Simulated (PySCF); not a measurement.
# [SiH3]− (SMILES [SiH3-]): levels of theory compared

We compute a comparison of 3 runs (B2PLYP/6-31G, CCSD(T)/6-31G, UCCSD(T)/6-31G) of [SiH3]−. 

The calculation is run with PySCF 2.14.0.

6 further runs of the same task are left out: 1 that didn't finish, 5 set aside as unsound or not needed.

**1. The molecule**

[SiH3]−: 4 atoms, total charge -1, spin state singlet. As SMILES, `[SiH3-]`. The Si1–H3 distance was set to 4.328 Å, away from the relaxed value. At this shape a bond of the SMILES string is far longer than usual.

Bond lengths: Si1–H2 1.546 Å, Si1–H4 1.546 Å. Angles: H2–Si1–H4 94.1°.

**2. The energy at B2PLYP/6-31G (run 1)**

File run.py:

```python
from pyscf import gto, dft, mp

mol = gto.M(
    atom='Si 2.048477 2.168725 -1.034768; H 1.935377 2.841725 0.352032; H -0.298500 -1.283700 0.106800; H 0.840977 2.931625 -1.625668',
    verbose=4,
    basis='6-31g',
    max_memory=1860,
    charge=-1,
)

mf = dft.RKS(mol, xc='0.53*HF + 0.47*B88, 0.73*LYP')
mf.grids.level = 5
mf.conv_tol = 1e-10
mf.kernel()
if not mf.converged:
    mf = mf.newton().run(mf.mo_coeff, mf.mo_occ)

pt = mp.MP2(mf, frozen=5).run()
energy = mf.e_tot + 0.27 * pt.e_corr
print('PT2 part  %.8f' % (0.27 * pt.e_corr))
print('Final energy', energy)
```

On the command line:

```console
$ OMP_NUM_THREADS=1 python run.py
```

Standard output:

```text
PySCF version 2.14.0

[INPUT] num. atoms = 4
[INPUT] num. electrons = 18
[INPUT] charge = -1
[INPUT] spin (= nelec alpha-beta = 2S) = 0
[INPUT] symmetry False subgroup None
[INPUT] Mole.unit = angstrom
[INPUT] Symbol           X                Y                Z      unit          X                Y                Z       unit  Magmom
[INPUT]  1 Si     2.048477000000   2.168725000000  -1.034768000000 AA    3.871060502471   4.098296289497  -1.955428122464 Bohr   0.0
[INPUT]  2 H      1.935377000000   2.841725000000   0.352032000000 AA    3.657332477782   5.370081971330   0.665244067083 Bohr   0.0
[INPUT]  3 H     -0.298500000000  -1.283700000000   0.106800000000 AA   -0.564083248183  -2.425841426104   0.201822750104 Bohr   0.0
[INPUT]  4 H      0.840977000000   2.931625000000  -1.625668000000 AA    1.589216207058   5.539968349928  -3.072067289469 Bohr   0.0

nuclear repulsion = 11.7571467489652
number of shells = 13
number of NR pGTOs = 58
number of NR cGTOs = 19
basis = 6-31g
ecp = {}

[... 61 lines left out ...]
converged SCF energy = -290.901551533947
[... 1 line left out ...]
******** <class 'pyscf.mp.mp2.RMP2'> ********
nocc = 4, nmo = 14
frozen orbitals 5
E(RMP2) = -291.030410421826  E_corr = -0.128858887878597
E(SCS-RMP2) = -291.05030438225  E_corr = -0.148752848302583
E_corr(same-spin) = -0.00678209671353915
E_corr(oppo-spin) = -0.122076791165058
PT2 part  -0.03479190
Final energy -290.93634343367444
```

Wall time 3.6 s (1 thread of Intel Xeon Platinum 8259CL at 2.50GHz (Skylake/Cascade Lake), shared host); peak memory 0.18 GiB.

**3. The energy at CCSD(T)/6-31G (run 2)**

File job.py:

```python
from pyscf import gto, cc

mol = gto.Mole()
mol.atom = '''
Si   2.048477   2.168725  -1.034768
H    1.935377   2.841725   0.352032
H   -0.298500  -1.283700   0.106800
H    0.840977   2.931625  -1.625668
'''
mol.max_memory = 1860
mol.charge = -1
mol.basis = '6-31g'
mol.spin = 0
mol.verbose = 4
mol.build()

calc0 = mol.RHF()
calc0.conv_tol = 1e-10
calc0.kernel()
if not calc0.converged:
    calc0 = calc0.newton().run(calc0.mo_coeff, calc0.mo_occ)

mycc = cc.CCSD(calc0, frozen=5)
mycc.kernel()
e_t = mycc.ccsd_t()
e_final = mycc.e_tot + e_t
print(f'total energy: {e_final:.8f} hartree')
```

On the command line:

```console
$ OMP_NUM_THREADS=1 python job.py
```

Standard output:

```text
PySCF version 2.14.0

[INPUT] num. atoms = 4
[INPUT] num. electrons = 18
[INPUT] charge = -1
[INPUT] spin (= nelec alpha-beta = 2S) = 0
[INPUT] symmetry False subgroup None
[INPUT] Mole.unit = angstrom
[INPUT] Symbol           X                Y                Z      unit          X                Y                Z       unit  Magmom
[INPUT]  1 Si     2.048477000000   2.168725000000  -1.034768000000 AA    3.871060502471   4.098296289497  -1.955428122464 Bohr   0.0
[INPUT]  2 H      1.935377000000   2.841725000000   0.352032000000 AA    3.657332477782   5.370081971330   0.665244067083 Bohr   0.0
[INPUT]  3 H     -0.298500000000  -1.283700000000   0.106800000000 AA   -0.564083248183  -2.425841426104   0.201822750104 Bohr   0.0
[INPUT]  4 H      0.840977000000   2.931625000000  -1.625668000000 AA    1.589216207058   5.539968349928  -3.072067289469 Bohr   0.0

nuclear repulsion = 11.7571467489652
number of shells = 13
number of NR pGTOs = 58
number of NR cGTOs = 19
basis = 6-31g
ecp = {}

[... 39 lines left out ...]
converged SCF energy = -290.424757274664
[... 12 lines left out ...]
Init t2, MP2 energy = -290.493027529571  E_corr(MP2) -0.0682702549069746
[... 18 lines left out ...]
CCSD converged
[... 2 lines left out ...]
total energy: -290.57166990 hartree
```

Run time: 0.94 s. Hardware: 1 thread of Intel Xeon Platinum 8259CL at 2.50GHz (Skylake/Cascade Lake), shared host; peak memory 0.12 GiB.

**4. The energy at UCCSD(T)/6-31G (run 3)**

File start.xyz:

```xyz
4

Si     2.048477     2.168725    -1.034768
H      1.935377     2.841725     0.352032
H     -0.298500    -1.283700     0.106800
H      0.840977     2.931625    -1.625668
```

File job.py:

```python
from pyscf import gto, scf, cc

molecule = gto.M(
    atom='start.xyz',
    charge=-1,
    verbose=3,
    max_memory=1860,
    basis='6-31g',
)

hf = scf.UHF(molecule)
hf.conv_tol = 1e-10
hf.kernel()
if not hf.converged:
    hf = hf.newton().run(hf.mo_coeff, hf.mo_occ)
for _ in range(3):
    mo, _, stable, _ = hf.stability(return_status=True)
    if stable:
        break
    hf.kernel(hf.make_rdm1(mo, hf.mo_occ))

mycc = cc.CCSD(hf, frozen=5)
mycc.kernel()
e_t = mycc.ccsd_t()
e_tot = mycc.e_tot + e_t
print(f'total energy: {e_tot:.8f} hartree')
```

On the command line:

```console
$ OMP_NUM_THREADS=1 python job.py
```

Standard output:

```text
converged SCF energy = -290.424757274195  <S^2> = 2.4372066e-07  2S+1 = 1.0000005
<class 'pyscf.scf.uhf.UHF'> wavefunction has an internal instability
converged SCF energy = -290.486418048638  <S^2> = 0.99301613  2S+1 = 2.2298127
<class 'pyscf.scf.uhf.UHF'> wavefunction is stable in the internal stability analysis
E(UCCSD) = -290.5494480441967  E_corr = -0.06302999555903979
UCCSD(T) correction = -0.000803533613785923
total energy: -290.55025158 hartree
```

It took 1.4 s on 1 thread of Intel Xeon Platinum 8259CL at 2.50GHz (Skylake/Cascade Lake), shared host; peak memory 0.12 GiB.

**5. Overview of the runs**

| run | level | integration grid | follow instability | energy (Eh) | HOMO energy (eV) | LUMO energy (eV) | HOMO–LUMO gap (eV) | wall time |
| --- | --- | --- | --- | --- | --- | --- | --- | --- |
| 1 | B2PLYP/6-31G | 5 | – | -290.936343 | 0.15 | 2.73 | 2.58 | 3.6 s |
| 2 | CCSD(T)/6-31G | – | – | -290.571670 | -0.48 | 4.16 | 4.63 | 0.94 s |
| 3 | UCCSD(T)/6-31G | – | yes | -290.550252 | -1.02 | 5.86 | 6.87 | 1.4 s |

**6. What came out**

| quantity | value |
| --- | --- |
| run 3: total energy | -290.55025 Eh |
| run 3: HOMO energy (Hartree–Fock orbitals) | -1.02 eV |
| run 3: LUMO energy (Hartree–Fock orbitals) | 5.86 eV |
| run 3: HOMO–LUMO gap (to an unbound level, set by the basis) | 6.87 eV |
| run 3: correlation energy (5 core orbitals frozen) | -63.8 mEh |
| run 3: (T) correction | -0.80 mEh |
| run 3: ⟨S²⟩ of the reference determinant | 0.993 |
| run 3: T1 diagnostic | 0.023 |

What this shows: In run 1 the HOMO lies above zero, so the outermost electron may be held by the basis alone. In run 2 the T1 diagnostic is large, so a single reference may not serve. Spin contamination of the reference: run 3 ⟨S²⟩ = 0.99. Where it is this large, the reference is a mixture of spin states, and values that rest on it are in doubt. All runs together took 5.9 s, the longest 3.6 s.
